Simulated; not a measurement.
# Nudged elastic band run: C$_{2}$H$_{4}$FNO

The input (input.yaml):

```yaml
crystal:
  periodic: [false, false, false]
  atoms:
    - { symbol: O, position_ang: [-0.4177, 0.5999, 1.8821] }
    - { symbol: C, position_ang: [-0.5179, 0.03, 0.5959] }
    - { symbol: "N", position_ang: [0.6751, 0.2621, -0.1697] }
    - { symbol: C, position_ang: [0.7626, -0.2766, -1.3234] }
    - { symbol: F, position_ang: [-0.3795, -0.9877, -1.7456] }
    - { symbol: H, position_ang: [0.4123, 1.0781, 1.8761] }
    - { symbol: H, position_ang: [-1.3548, 0.45, 0.0756] }
    - { symbol: H, position_ang: [-0.6429, -1.0206, 0.7525] }
    - { symbol: H, position_ang: [1.5514, -0.1816, -1.9608] }
basis:
  gaussian: { orbitals: cc-pVDZ }
hamiltonian:
  xc: pbe
neb:
  order_check: false
  images: 7
  f_tol: 0.03
  max_iterations: 60
  final_atoms:
    - { symbol: O, position_ang: [-0.4177, 0.5999, 1.8821] }
    - { symbol: C, position_ang: [-0.5179, 0.03, 0.5959] }
    - { symbol: "N", position_ang: [0.6751, 0.2621, -0.1697] }
    - { symbol: C, position_ang: [0.96942, 1.46644, -0.4727] }
    - { symbol: F, position_ang: [0.10861, 2.44964, 0.05707] }
    - { symbol: H, position_ang: [0.4123, 1.0781, 1.8761] }
    - { symbol: H, position_ang: [-1.3548, 0.45, 0.0756] }
    - { symbol: H, position_ang: [-0.6429, -1.0206, 0.7525] }
    - { symbol: H, position_ang: [1.78822, 1.75816, -1.00371] }
  initial_path:
    images:
      - { positions_ang: [[-0.4177, 0.5999, 1.8821], [-0.5179, 0.03, 0.5959], [0.6751, 0.2621, -0.1697], [0.7626, -0.2766, -1.3234], [-0.3795, -0.9877, -1.7456], [0.4123, 1.0781, 1.8761], [-1.3548, 0.45, 0.0756], [-0.6429, -1.0206, 0.7525], [1.5514, -0.1816, -1.9608]] }
      - { positions_ang: [[-0.43332413, 0.65736096, 1.82018086], [-0.50802721, -0.03097479, 0.6183676], [0.7000038, 0.12694502, -0.13061209], [0.76065507, -0.26276375, -1.31459583], [-0.41386043, -0.74615116, -1.77508398], [0.39686101, 1.13037929, 1.78195443], [-1.3329029, 0.32172831, 0.05091402], [-0.63780269, -1.04408821, 0.87545251], [1.55699748, -0.19883566, -1.94387751]] }
      - { positions_ang: [[-0.44894826, 0.71482192, 1.75826171], [-0.49815441, -0.09194959, 0.6408352], [0.72490761, -0.00820996, -0.09152418], [0.75871013, -0.2489275, -1.30579166], [-0.44822086, -0.50460233, -1.80456796], [0.38142202, 1.18265857, 1.68780885], [-1.3110058, 0.19345662, 0.02622805], [-0.63270538, -1.06757642, 0.99840501], [1.56259495, -0.21607131, -1.92695502]] }
      - { positions_ang: [[-0.46457239, 0.77228289, 1.69634257], [-0.48828162, -0.15292438, 0.66330281], [0.74981141, -0.14336494, -0.05243627], [0.7567652, -0.23509125, -1.2969875], [-0.48258128, -0.26305349, -1.83405194], [0.36598302, 1.23493786, 1.59366328], [-1.2891087, 0.06518493, 0.00154207], [-0.62760807, -1.09106464, 1.12135752], [1.56819243, -0.23330697, -1.91003253]] }
      - { positions_ang: [[-0.48019652, 0.82974385, 1.63442342], [-0.47840883, -0.21389917, 0.68577041], [0.77471522, -0.27851992, -0.01334836], [0.75482027, -0.221255, -1.28818333], [-0.51694171, -0.02150466, -1.86353591], [0.35054403, 1.28721714, 1.4995177], [-1.2672116, -0.06308676, -0.02314391], [-0.62251077, -1.11455285, 1.24431003], [1.5737899, -0.25054263, -1.89311004]] }
      - { positions_ang: [[-0.46457239, 0.77228289, 1.69634257], [-0.48828162, -0.15292438, 0.66330281], [0.74981141, -0.14336494, -0.05243627], [0.8084702, 0.20066875, -1.0843125], [-0.36055378, 0.59628151, -1.38338444], [0.36598302, 1.23493786, 1.59366328], [-1.2891087, 0.06518493, 0.00154207], [-0.62760807, -1.09106464, 1.12135752], [1.62739743, 0.25163303, -1.67076003]] }
      - { positions_ang: [[-0.44894826, 0.71482192, 1.75826171], [-0.49815441, -0.09194959, 0.6408352], [0.72490761, -0.00820996, -0.09152418], [0.86212013, 0.6225925, -0.88044166], [-0.20416586, 1.21406767, -0.90323296], [0.38142202, 1.18265857, 1.68780885], [-1.3110058, 0.19345662, 0.02622805], [-0.63270538, -1.06757642, 0.99840501], [1.68100495, 0.75380869, -1.44841002]] }
      - { positions_ang: [[-0.43332413, 0.65736096, 1.82018086], [-0.50802721, -0.03097479, 0.6183676], [0.7000038, 0.12694502, -0.13061209], [0.91577007, 1.04451625, -0.67657083], [-0.04777793, 1.83185384, -0.42308148], [0.39686101, 1.13037929, 1.78195443], [-1.3329029, 0.32172831, 0.05091402], [-0.63780269, -1.04408821, 0.87545251], [1.73461248, 1.25598434, -1.22606001]] }
      - { positions_ang: [[-0.4177, 0.5999, 1.8821], [-0.5179, 0.03, 0.5959], [0.6751, 0.2621, -0.1697], [0.96942, 1.46644, -0.4727], [0.10861, 2.44964, 0.05707], [0.4123, 1.0781, 1.8761], [-1.3548, 0.45, 0.0756], [-0.6429, -1.0206, 0.7525], [1.78822, 1.75816, -1.00371]] }
```

Launched with:

```bash
$ dft run input.yaml --threads 1 --pin off --max-ram 2048MiB --backend cpu --events-out ev --progress --plain --runs-dir out
```

Output, in part (warnings, iteration lines):

```
WARN: NEB end point (image 0): max|allowed force component| = 4.590e0 eV/Å (the criterion of neb.relax_end_points is 1.000e-2). That is over neb.f_tol: it is no minimum, so the barrier can be far off. Relax it first
WARN: NEB end point (image 8): max|allowed force component| = 4.554e0 eV/Å (the criterion of neb.relax_end_points is 1.000e-2). That is over neb.f_tol: it is no minimum, so the barrier can be far off. Relax it first
NEB iter   1: max|band force component| = 3.292e1 eV/Å  barrier→ = 7.4312 eV  barrier← = 7.1593 eV  Δτ_max = 0.1976 Å  (253 SCF iters)
NEB iter   2: max|band force component| = 4.676e0 eV/Å  barrier→ = 0.9057 eV  barrier← = 0.6338 eV  Δτ_max = 0.1694 Å  (226 SCF iters)
NEB iter   3: max|band force component| = 2.087e0 eV/Å  barrier→ = 0.2719 eV  barrier← = 0.0000 eV  Δτ_max = 0.1443 Å  (212 SCF iters)
NEB iter   4: max|band force component| = 1.403e0 eV/Å  barrier→ = 0.2719 eV  barrier← = 0.0000 eV  Δτ_max = 0.0911 Å  (219 SCF iters)
NEB iter   5: max|band force component| = 5.433e-1 eV/Å  barrier→ = 0.2719 eV  barrier← = 0.0000 eV  Δτ_max = 0.0417 Å  (219 SCF iters)
NEB iter   6: max|band force component| = 3.931e-1 eV/Å  barrier→ = -0.1921 eV  barrier← = -0.4640 eV  CI = image 7  Δτ_max = 0.0156 Å  (229 SCF iters)
NEB iter   7: max|band force component| = 3.141e-1 eV/Å  barrier→ = -0.1908 eV  barrier← = -0.4627 eV  CI = image 7  Δτ_max = 0.0716 Å  (230 SCF iters)
NEB iter   8: max|band force component| = 8.025e-1 eV/Å  barrier→ = -0.1780 eV  barrier← = -0.4499 eV  CI = image 7  Δτ_max = 0.1992 Å  (221 SCF iters)
NEB iter   9: max|band force component| = 1.105e0 eV/Å  barrier→ = -0.1617 eV  barrier← = -0.4336 eV  CI = image 7  Δτ_max = 0.1984 Å  (246 SCF iters)
NEB iter  10: max|band force component| = 2.132e0 eV/Å  barrier→ = -0.1037 eV  barrier← = -0.3756 eV  CI = image 7  Δτ_max = 0.1973 Å  (243 SCF iters)
NEB iter  11: max|band force component| = 3.057e0 eV/Å  barrier→ = 0.0321 eV  barrier← = -0.2398 eV  CI = image 7  Δτ_max = 0.1991 Å  (231 SCF iters)
NEB iter  12: max|band force component| = 2.347e0 eV/Å  barrier→ = -0.0560 eV  barrier← = -0.3279 eV  CI = image 7  Δτ_max = 0.1994 Å  (246 SCF iters)
NEB iter  13: max|band force component| = 2.367e0 eV/Å  barrier→ = -0.0418 eV  barrier← = -0.3137 eV  CI = image 7  Δτ_max = 0.1991 Å  (240 SCF iters)
NEB iter  14: max|band force component| = 2.169e0 eV/Å  barrier→ = -0.0957 eV  barrier← = -0.3676 eV  CI = image 7  Δτ_max = 0.2000 Å  (239 SCF iters)
NEB iter  15: max|band force component| = 2.443e0 eV/Å  barrier→ = -0.0597 eV  barrier← = -0.3316 eV  CI = image 7  Δτ_max = 0.1990 Å  (250 SCF iters)
NEB iter  16: max|band force component| = 2.129e0 eV/Å  barrier→ = -0.0832 eV  barrier← = -0.3551 eV  CI = image 7  Δτ_max = 0.1994 Å  (231 SCF iters)
NEB iter  17: max|band force component| = 2.368e0 eV/Å  barrier→ = -0.0492 eV  barrier← = -0.3211 eV  CI = image 7  Δτ_max = 0.1993 Å  (235 SCF iters)
NEB iter  18: max|band force component| = 2.487e0 eV/Å  barrier→ = -0.0615 eV  barrier← = -0.3334 eV  CI = image 7  Δτ_max = 0.2000 Å  (227 SCF iters)
NEB iter  19: max|band force component| = 2.916e0 eV/Å  barrier→ = 0.1133 eV  barrier← = -0.1586 eV  CI = image 2  Δτ_max = 0.1006 Å  (256 SCF iters)
NEB iter  20: max|band force component| = 2.422e0 eV/Å  barrier→ = -0.0788 eV  barrier← = -0.3508 eV  CI = image 2  Δτ_max = 0.0997 Å  (215 SCF iters)
NEB iter  21: max|band force component| = 1.507e0 eV/Å  barrier→ = -0.1584 eV  barrier← = -0.4303 eV  CI = image 7  Δτ_max = 0.1964 Å  (215 SCF iters)
NEB iter  22: max|band force component| = 1.447e0 eV/Å  barrier→ = -0.1477 eV  barrier← = -0.4196 eV  CI = image 7  Δτ_max = 0.1029 Å  (234 SCF iters)
NEB iter  23: max|band force component| = 2.165e0 eV/Å  barrier→ = -0.1054 eV  barrier← = -0.3773 eV  CI = image 7  Δτ_max = 0.1994 Å  (217 SCF iters)
NEB iter  24: max|band force component| = 1.605e0 eV/Å  barrier→ = -0.0984 eV  barrier← = -0.3703 eV  CI = image 7  Δτ_max = 0.1992 Å  (244 SCF iters)
NEB iter  25: max|band force component| = 2.717e0 eV/Å  barrier→ = -0.0615 eV  barrier← = -0.3335 eV  CI = image 7  Δτ_max = 0.1994 Å  (241 SCF iters)
NEB iter  26: max|band force component| = 1.219e0 eV/Å  barrier→ = -0.1504 eV  barrier← = -0.4223 eV  CI = image 7  Δτ_max = 0.1935 Å  (238 SCF iters)
NEB iter  27: max|band force component| = 2.092e0 eV/Å  barrier→ = -0.1095 eV  barrier← = -0.3814 eV  CI = image 7  Δτ_max = 0.1562 Å  (237 SCF iters)
NEB iter  28: max|band force component| = 3.728e0 eV/Å  barrier→ = 0.0479 eV  barrier← = -0.2240 eV  CI = image 7  Δτ_max = 0.1222 Å  (224 SCF iters)
NEB iter  29: max|band force component| = 3.838e0 eV/Å  barrier→ = 0.1884 eV  barrier← = -0.0835 eV  CI = image 7  Δτ_max = 0.2000 Å  (229 SCF iters)
NEB iter  30: max|band force component| = 3.076e0 eV/Å  barrier→ = -0.0376 eV  barrier← = -0.3095 eV  CI = image 7  Δτ_max = 0.2000 Å  (240 SCF iters)
NEB iter  31: max|band force component| = 2.180e0 eV/Å  barrier→ = -0.0817 eV  barrier← = -0.3536 eV  CI = image 7  Δτ_max = 0.1756 Å  (246 SCF iters)
NEB iter  32: max|band force component| = 2.904e0 eV/Å  barrier→ = -0.0122 eV  barrier← = -0.2841 eV  CI = image 7  Δτ_max = 0.1994 Å  (226 SCF iters)
NEB iter  33: max|band force component| = 2.227e0 eV/Å  barrier→ = -0.0578 eV  barrier← = -0.3297 eV  CI = image 7  Δτ_max = 0.1992 Å  (229 SCF iters)
NEB iter  34: max|band force component| = 2.495e0 eV/Å  barrier→ = -0.0656 eV  barrier← = -0.3375 eV  CI = image 7  Δτ_max = 0.1848 Å  (241 SCF iters)
NEB iter  35: max|band force component| = 3.695e0 eV/Å  barrier→ = 0.0531 eV  barrier← = -0.2188 eV  CI = image 7  Δτ_max = 0.1551 Å  (242 SCF iters)
NEB iter  36: max|band force component| = 4.007e0 eV/Å  barrier→ = 0.1559 eV  barrier← = -0.1161 eV  CI = image 7  Δτ_max = 0.1948 Å  (234 SCF iters)
NEB iter  37: max|band force component| = 3.575e0 eV/Å  barrier→ = 0.2738 eV  barrier← = 0.0019 eV  CI = image 5  Δτ_max = 0.1993 Å  (223 SCF iters)
NEB iter  38: max|band force component| = 2.036e0 eV/Å  barrier→ = -0.0606 eV  barrier← = -0.3325 eV  CI = image 5  Δτ_max = 0.2000 Å  (230 SCF iters)
NEB iter  39: max|band force component| = 1.167e0 eV/Å  barrier→ = -0.1237 eV  barrier← = -0.3956 eV  CI = image 7  Δτ_max = 0.2000 Å  (242 SCF iters)
NEB iter  40: max|band force component| = 2.004e0 eV/Å  barrier→ = -0.0875 eV  barrier← = -0.3595 eV  CI = image 7  Δτ_max = 0.1995 Å  (243 SCF iters)
NEB iter  41: max|band force component| = 1.946e0 eV/Å  barrier→ = -0.1572 eV  barrier← = -0.4291 eV  CI = image 7  Δτ_max = 0.1988 Å  (243 SCF iters)
NEB iter  42: max|band force component| = 1.439e0 eV/Å  barrier→ = -0.2267 eV  barrier← = -0.4986 eV  CI = image 7  Δτ_max = 0.1984 Å  (237 SCF iters)
NEB iter  43: max|band force component| = 1.195e0 eV/Å  barrier→ = -0.2531 eV  barrier← = -0.5251 eV  CI = image 7  Δτ_max = 0.1963 Å  (218 SCF iters)
NEB iter  44: max|band force component| = 1.584e0 eV/Å  barrier→ = -0.1574 eV  barrier← = -0.4293 eV  CI = image 6  Δτ_max = 0.1009 Å  (221 SCF iters)
NEB iter  45: max|band force component| = 1.367e0 eV/Å  barrier→ = -0.2717 eV  barrier← = -0.5436 eV  CI = image 7  Δτ_max = 0.1007 Å  (211 SCF iters)
NEB iter  46: max|band force component| = 7.287e-1 eV/Å  barrier→ = -0.2810 eV  barrier← = -0.5529 eV  CI = image 7  Δτ_max = 0.1002 Å  (213 SCF iters)
NEB iter  47: max|band force component| = 6.126e-1 eV/Å  barrier→ = -0.2758 eV  barrier← = -0.5477 eV  CI = image 7  Δτ_max = 0.0991 Å  (217 SCF iters)
NEB iter  48: max|band force component| = 2.183e-1 eV/Å  barrier→ = -0.2745 eV  barrier← = -0.5464 eV  CI = image 7  Δτ_max = 0.1927 Å  (219 SCF iters)
NEB iter  49: max|band force component| = 1.974e-1 eV/Å  barrier→ = -0.2387 eV  barrier← = -0.5106 eV  CI = image 7  Δτ_max = 0.0980 Å  (220 SCF iters)
NEB iter  50: max|band force component| = 2.728e-1 eV/Å  barrier→ = -0.2199 eV  barrier← = -0.4918 eV  CI = image 7  Δτ_max = 0.0995 Å  (216 SCF iters)
NEB iter  51: max|band force component| = 2.486e-1 eV/Å  barrier→ = -0.2079 eV  barrier← = -0.4798 eV  CI = image 7  Δτ_max = 0.0998 Å  (220 SCF iters)
NEB iter  52: max|band force component| = 2.758e-1 eV/Å  barrier→ = -0.2013 eV  barrier← = -0.4732 eV  CI = image 7  Δτ_max = 0.0505 Å  (215 SCF iters)
NEB iter  53: max|band force component| = 2.665e-1 eV/Å  barrier→ = -0.2031 eV  barrier← = -0.4750 eV  CI = image 7  Δτ_max = 0.0504 Å  (216 SCF iters)
NEB iter  54: max|band force component| = 7.969e-1 eV/Å  barrier→ = -0.2011 eV  barrier← = -0.4730 eV  CI = image 7  Δτ_max = 0.0251 Å  (217 SCF iters)
NEB iter  55: max|band force component| = 3.629e-1 eV/Å  barrier→ = -0.2077 eV  barrier← = -0.4796 eV  CI = image 7  Δτ_max = 0.0407 Å  (221 SCF iters)
NEB iter  56: max|band force component| = 1.309e-1 eV/Å  barrier→ = -0.2089 eV  barrier← = -0.4808 eV  CI = image 7  Δτ_max = 0.0218 Å  (219 SCF iters)
NEB iter  57: max|band force component| = 6.404e-2 eV/Å  barrier→ = -0.2088 eV  barrier← = -0.4808 eV  CI = image 7  Δτ_max = 0.0151 Å  (208 SCF iters)
NEB iter  58: max|band force component| = 5.155e-2 eV/Å  barrier→ = -0.2090 eV  barrier← = -0.4809 eV  CI = image 7  Δτ_max = 0.0118 Å  (226 SCF iters)
NEB iter  59: max|band force component| = 4.079e-2 eV/Å  barrier→ = -0.2093 eV  barrier← = -0.4812 eV  CI = image 7  Δτ_max = 0.0373 Å  (210 SCF iters)
NEB iter  60: max|band force component| = 6.068e-2 eV/Å  barrier→ = -0.2097 eV  barrier← = -0.4816 eV  CI = image 7  Δτ_max = 0.0188 Å  (224 SCF iters)
Error: NEB band did not converge after 60 iterations: max|band force component| = 6.07e-2 eV/Å (threshold 3.0e-2); raise `neb.max_iterations` in a new run, which can start from the last band evaluated (`neb.initial_path`, with `crystal.atoms` and `neb.final_atoms` set to its first and last images), …
```

It did not converge within its limit. The band didn't meet its force threshold, so its energies are provisional: the largest band force was still 0.06 eV/Å, and over the last iterations the top stayed at 0.27 eV. Neighbouring images lie up to 1.8 Å apart, so the band is torn or far too coarse. The end points aren't both relaxed to the band's threshold either. Inner images lie below an end point, which means an intermediate or an end that isn't the lowest structure nearby.

Final band (atoms are numbered from 1 in the order of the input):

```csv
image,path coordinate (Å),energy (eV),dihedral O1–C2–N3–C4 (°)
0,0.00,0.000,175
1,0.68,-0.448,154
2,1.35,-0.427,-178
3,2.03,-0.433,-163
4,2.70,-0.440,-134
5,3.38,-0.394,-106
6,4.05,-0.301,-82
7,4.73,-0.210,-80
8,6.51,0.272,-65
```

Run time: 17 min on 1 thread of Arm Neoverse V1 (shared host), peak memory 0.12 GiB.
